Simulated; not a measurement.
We consider chalcopyrite AgGaSe2, described by B3LYP (VWN-RPA form) (plane waves, PAW).

Input file:

Input:
```yaml
crystal:
  lattice:
    - [2.99605, -2.99605, 5.4415]
    - [-2.99605, 2.99605, 5.4415]
    - [-2.99605, -2.99605, -5.4415]
  atoms:
    - { symbol: Ga, position: [0.5, 0.5, 0.0] }
    - { symbol: Ga, position: [0.25, 0.75, 0.5] }
    - { symbol: Ag, position: [0.0, 0.0, 0.0] }
    - { symbol: Ag, position: [0.75, 0.25, 0.5] }
    - { symbol: Se, position: [0.875, 0.8367, 0.4617] }
    - { symbol: Se, position: [0.1633, 0.625, 0.0383] }
    - { symbol: Se, position: [0.375, 0.4133, 0.5383] }
    - { symbol: Se, position: [0.5867, 0.125, 0.9617] }
basis:
  ecutwfc: 460
  ecutrho_ratio: 4
  xc_grid: 2
kpoints:
  mp_grid: { grid: [6, 6, 6] }
hamiltonian:
  xc: b3lyp
  dispersion: none
  pseudopotentials: { kind: paw }
scf:
  occupations: { method: fermi_dirac, width: 0.01 }
  convergence: { dr2_threshold: 0.0000000008 }
output:
  forces: true
  stress: true
  eigenvalues: true
```

Q: How many irreducible k-points, plane waves at Γ does the program set up, and what pressure does the run end with?

A: 30 irreducible k-points, 4395 plane waves at Γ; P = 5.01 GPa, so the cell is compressed on average and its volume would grow at this level.

From the output:

```
WARN output.stress: scf.exx.energy_threshold = 1e-6 eV is looser than the 8e-8 eV advised for a stress under a hybrid functional (1e-8 eV for each atom of the …
Crystal: 8 atoms, lattice volume = 195.378 Å³
Basis set: ecut = 460 eV, 4395 PW (Γ), exchange–correlation on 100×100×100 points (8 copies of the dense FFT grid, shifted against one another)
Bands: 77, of which v1, the nominal top of the filled ones, is band 64 counted from 1 (63 counted from 0)
Symmetry: 8 space group operations
Space group: I-42d (ITA 122), of the structure as read, at distance tolerance 5.8e-5 Å
k-points: 30 of 216 (time reversal used)
Functional: x = 0.1 slater + 0.9 b88, c = 0.19 vwn_rpa + 0.81 lyp, warm-up for x = 0.08 slater + 0.72 b88 + 0.2 exact, c = 0.19 vwn_rpa + 0.81 lyp
SCF iter   1: F=—  HF=-44698.604041 eV  |F-HF|=—  |Δ(HF+E_count)|=         —  Δρ=5.30e-3  dr2=4.85e-2
SCF iter   2: F=—  HF=-44698.589606 eV  |F-HF|=—  |Δ(HF+E_count)|=   1.44e-2  Δρ=1.85e-3  dr2=4.71e-3
  ...
Crystal: 8 atoms, lattice volume = 195.378 Å³
Initial density: handed on by an earlier stage of this run
Functional: x = 0.08 slater + 0.72 b88 + 0.2 exact, c = 0.19 vwn_rpa + 0.81 lyp
Crystal: 8 atoms, lattice volume = 195.378 Å³
SCF iter   4: F=—  HF=-44712.317392 eV  |F-HF|=—  |Δ(HF+E_count)|=   1.62e-7  Δρ=3.85e-6  dr2=1.80e-8
SCF iter   5: F=-44712.317392 eV  HF=-44712.317392 eV  |F-HF|=7.35e-10  |Δ(HF+E_count)|=   1.08e-8  Δρ=6.92e-7  dr2=6.73e-10
SCF 3 converged in 5 iterations: F = -44712.317392 eV  dr2 = 6.73e-10
Free energy (F): -44712.317392 eV
Internal energy: -44712.317392 eV  (E = F + TS)
E sigma→0 (E₀):  -44712.317392 eV
Fermi energy:    8.286941 eV
--- Forces (eV/Å), atoms counted from 1 ---
  atom   1  Ga    -0.00000000     0.00000000    -0.00000000
  atom   2  Ga    -0.00000000    -0.00000000    -0.00000000
  atom   3  Ag    -0.00000000    -0.00000000     0.00000000
  atom   4  Ag    -0.00000000     0.00000000     0.00000000
  atom   5  Se    -0.34372041    -0.00000000     0.00000000
  atom   6  Se     0.00000000     0.34372041     0.00000000
  atom   7  Se     0.34372041    -0.00000000    -0.00000000
  atom   8  Se     0.00000000    -0.34372041    -0.00000000
--- Stress (GPa, compression-positive) ---
        5.062421       0.000000       0.000000
        0.000000       5.062421      -0.000000
        0.000000       0.000000       4.918077
  P = ⅓ Tr σ = 5.0143 GPa (50.143 kbar)
```

The PAW data were made under PBE.

Note: cell and atoms aren't relaxed at this level (largest force component 0.34 eV/Å, pressure 5.0 GPa).

The program is a code for electronic structure.
